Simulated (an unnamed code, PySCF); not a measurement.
Dimer: CH2O (SMILES C=O) (first 4 atoms) with CH2O (SMILES C=O); geometry from B3LYP-D3(BJ)/def2-TZVP, rigid monomers moved along the line of their centres of mass till C1···O6 is 3.08 Å.
(charge 0, multiplicity 1):
```xyz
8

C      0.4344    -0.1544    -0.1398
O     -0.1445     0.8975    -0.2220
H     -0.1003    -1.1209    -0.1396
H      1.5356    -0.2159    -0.0809
C     -0.0655     0.5443     3.2618
O      0.5011    -0.4623     2.9275
H     -0.2295     0.7837     4.3281
H     -0.4437     1.2682     2.5183
```

Counterpoise-corrected where a basis set is named; no monomer relaxation. Rows marked so take none.

Cores are frozen in the correlated methods. CBS: X⁻³ extrapolation of the correlation energy, Hartree–Fock from the larger set. Rows in 6-31G* carry no dispersion term and start afresh at each structure (6-31G* with six Cartesian d functions). MP2/6-31G* freezes PySCF's default core.

Run with the unnamed code (Gaussian basis) for Hartree–Fock, density functionals and correlated methods; PySCF for 6-31G* rows, the dispersion terms. Each number belongs to the level named beside it.

Problem. Estimate the interaction energy that B3LYP-D3(BJ)/def2-TZVPPD returns for this input.

Solution. -16 kJ/mol

The unnamed code is a program for electronic structure.
